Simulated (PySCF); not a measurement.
Gas-phase reaction: 4 C3H8 + 4 C2H2 (acetylene) = 5 C4H8 (1-butene)

Computed with PySCF and rigid-rotor harmonic-oscillator thermochemistry at 1 bar. 'Table' is the NASA 1993 thermochemical table (part measured, part estimated). † marks an energy on the PBE0/def2-TZVP geometry and frequencies; other levels use their own. 6-31G* has spherical d functions here. All species are closed-shell singlets.

Levels: a) PBE0/def2-SVP†; b) HF/def2-TZVP†; c) HF/6-31G*; d) LDA/def2-TZVP†.

Task: Order the levels by the distance of their ΔH°(298 K) from the table for this reaction, closest first.

Result: c (+14 kJ), b (+52 kJ), a (-124 kJ), d (-191 kJ)

The table gives -497 kJ. The order holds for this reaction alone, and for the 1993 entries, some of which have been revised since.
